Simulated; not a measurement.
Input file for the program: R-PBE0/def2-TZVPPD on C3H8 (SMILES CCC). Files ending in .json are basis or fitting sets from the Basis Set Exchange.

Input:
```yaml
crystal:
  periodic: [false, false, false]
  atoms:
    - {symbol: C, position_ang: [1.26108283, 0.07132985, 4.10193564]}
    - {symbol: C, position_ang: [-0.22175371, 0.43336108, 4.13342418]}
    - {symbol: C, position_ang: [-1.12185476, -0.74728944, 3.77771912]}
    - {symbol: H, position_ang: [1.88980626, 0.92945729, 4.34880245]}
    - {symbol: H, position_ang: [1.48209944, -0.72040597, 4.82218084]}
    - {symbol: H, position_ang: [1.54992655, -0.29102488, 3.11315278]}
    - {symbol: H, position_ang: [-0.41188846, 1.25978363, 3.43964446]}
    - {symbol: H, position_ang: [-0.48706387, 0.81319836, 5.12472538]}
    - {symbol: H, position_ang: [-2.17735944, -0.46744592, 3.79387818]}
    - {symbol: H, position_ang: [-0.88369916, -1.12828698, 2.78247626]}
    - {symbol: H, position_ang: [-0.98470653, -1.56706204, 4.48737757]}
basis:
  gaussian:
    orbitals: def2-TZVPPD.json
hamiltonian:
  xc: {name: PBE0}
scf: {lower_state_search: off}
```

The head of its log:

```
WARN dft: RAYON_NUM_THREADS=2 ignored (pool sized by the plan → 2); use --threads N
Functional definition: PBE0
these checks for a lower state are left out or cut short: stability, starts, cluster_reference, orbital_swaps, neighbouring_geometries, increment
integrals: 0.11 GiB planned
994 factors; their error is unknown
mean field: 1.35 GiB planned
mean field evaluation 1: about -3230.0861 eV, gradient 6.2e1 eV
mean field evaluation 2: about -3225.8235 eV, gradient 7.2e1 eV
```

Q: What total energy does the run end on?

A: -119.0311 hartree.
